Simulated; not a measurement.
## A barrier at the coupled-cluster level

Start structure (CH9NSi, closed shell), relaxed at PBE0-D4/def2-TZVP:

```tsv
atom	x (Å)	y (Å)	z (Å)
Si1	-1.1021	-0.7594	-0.4363
C2	0.4158	-1.5368	0.3216
H3	-0.7754	-0.0154	-1.6835
H4	-1.7708	0.1772	0.5077
H5	-2.1015	-1.8059	-0.7989
H6	1.6509	2.4257	0.5178
N7	0.8044	1.9728	0.1956
H8	1.1243	-0.7472	0.5769
H9	0.8902	-2.2286	-0.3780
H10	0.1593	-2.0916	1.2268
H11	0.6703	2.2418	-0.7715
H12	0.0344	2.3675	0.7218
```

The step: CH₆Si ([CH3][SiH3]) + NH₃ → SiNH₅ ([NH2][SiH3]) + CH₄; bonds formed: Si1–N7, C2–H6; bonds broken: Si1–C2, H6–N7. Program: an electronic-structure code. Basis: def2-TZVPP and def2-QZVPP. Cores are frozen in the correlated methods. Extrapolation: Hartree–Fock as exp(−7.88 √X), correlation as X^−2.97. Energies below are by CCSD(T) at an estimated basis limit (MP2 extrapolated from triple and quadruple zeta, plus CCSD(T) − MP2 in triple zeta).

Task: What are the electronic barrier and the energy of the step, from the start structure to the end structure? (An estimate is asked for; the value comes from the calculation.)

Result: The calculation gives: Barrier 229.1 kJ/mol; step energy -42.4 kJ/mol (downhill); reverse barrier, their difference, 271.5 kJ/mol. Barrier and step energy count from the start structure, the reverse barrier from the end structure.

The saddle point: One imaginary mode of 1153i cm⁻¹.
| pair | start (Å) | saddle (Å) | end (Å) |
| --- | --- | --- | --- |
| Si1–N7 | 3.39 | 1.88 | 1.72 |
| C2–H6 | 4.16 | 1.57 | 1.09 |
| Si1–C2 | 1.87 | 2.35 | 4.00 |
| H6–N7 | 1.01 | 1.17 | 2.79 |

Zero-point energy (harmonic, PBE0-D4): ZPE is 254.1 kJ/mol at the start and 246.2 kJ/mol at the saddle, so the barrier goes from 229.1 to 221.1 kJ/mol.

The T1 diagnostic stays at or below 0.011.

Labels in which every atom is bracketed show which atoms are joined, not bond orders.

For scale, one of the runs: CCSD(T)/def2-TZVPP, 230 basis functions (an equivalent command: `dft run in.yaml --threads 4`). The run took 65 s on 4 CPU threads (shared host), with 3.9 GiB of host memory at its peak.
